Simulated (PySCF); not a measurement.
Compound: 1,2,3-pentatriene, C5H6.
Numbering: `[CH2:1]=[C:2]=[C:3]=[CH:4][CH3:5]` (hydrogens: H6, H7 on C1; H8 on C4; H9, H10, H11 on C5)

Method: PBE0-D3(BJ)/def2-TZVP geometry optimisation, gas phase in PySCF 2.14.0.

Task: What internal coordinates does the optimisation give?

Result: 
```tsv
bond	length (Å)
C1=C2	1.311
C2=C3	1.264
C3=C4	1.313
C4–C5	1.492
C1–H6, C1–H7	1.085
C4–H8	1.089
C5–H9, C5–H10, C5–H11	1.093
```

Bonds in one row agree within 0.01 Å and their mean is given. A selection of angles:
```tsv
angle	degrees
C2–C1–H6	121.3
H6–C1–H7	117.4
C1–C2–C3	179.9
C2–C3–C4	179.9
C3–C4–C5	124.8
C3–C4–H8	118.2
C5–C4–H8	117.0
C4–C5–H9	111.4
H9–C5–H10	108.7
H10–C5–H11	106.7
```

The 5 heavy atoms lie in one plane (0.000 Å rms). The C–C distances run from 1.264 Å (C2=C3, drawn double) to 1.492 Å (C4–C5, drawn single), a spread of 0.228 Å.

Point group: Cs (every atom within 0.08 Å of its image). No frequency check.

The PBE0-D3(BJ)/def2-TZVP geometry optimisation behind this (11 atoms in its input) took 24 s on one thread of Intel Xeon Platinum 8488C, with a peak memory of 0.79 GiB. The host was shared with other jobs.
